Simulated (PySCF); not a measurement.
Gas-phase reaction: C₃H₄ (propyne) + 5 CHF₃ ⇌ 3 CH₃CF₃ + 2 CF₃

Energies from PySCF (xtb for GFN2), thermal terms from the rigid-rotor harmonic-oscillator model, ideal gas at 1 bar. † marks an energy on the PBE0/def2-TZVP geometry and frequencies; other levels use their own. CCSD(T) freezes the core. 6-31G* has spherical d functions here. Open shells (unrestricted): CF₃ (multiplicity 2); the rest are closed-shell singlets. GFN2 has no spin-polarisation term. B3LYP is the form with VWN-RPA correlation. CCSD(T) isn't extrapolated to the basis-set limit; its ΔH°(298 K) is 69.5 kJ in def2-SVP and 104.5 kJ in def2-TZVPP. The harmonic model lacks anharmonicity and excited electronic states, which grow with temperature; levels with a mode under 35 cm⁻¹ are left out. Internal rotation in CH₃CF₃ is treated as a harmonic vibration of one conformer, which makes the entropy rough.

ΔH° and ΔS° at 298 K: B3LYP/6-31G* 35 kJ, -159 J/K; BLYP/def2-TZVP† 111 kJ, -157 J/K; CCSD(T)/def2-TZVPP† 105 kJ, -157 J/K; GFN2-xTB 123 kJ, -145 J/K.

### Question
With the heat capacities included, give log10 K (1 bar) at 500, 600, 1000, 1600, 2500 K from B3LYP/6-31G*, BLYP/def2-TZVP†, CCSD(T)/def2-TZVPP†, GFN2-xTB.

### Answer
```
T (K)  B3LYP/6-31G*  BLYP/def2-TZVP†  CCSD(T)/def2-TZVPP†  GFN2-xTB
-----  ------------  ---------------  -------------------  --------
500           -11.9            -19.6                -19.0     -20.3
600           -11.2            -17.6                -17.1     -18.1
1000           -9.6            -13.4                -13.1     -13.5
1600           -8.5            -10.9                -10.7     -10.8
2500           -7.7             -9.2                 -9.1      -9.0
```
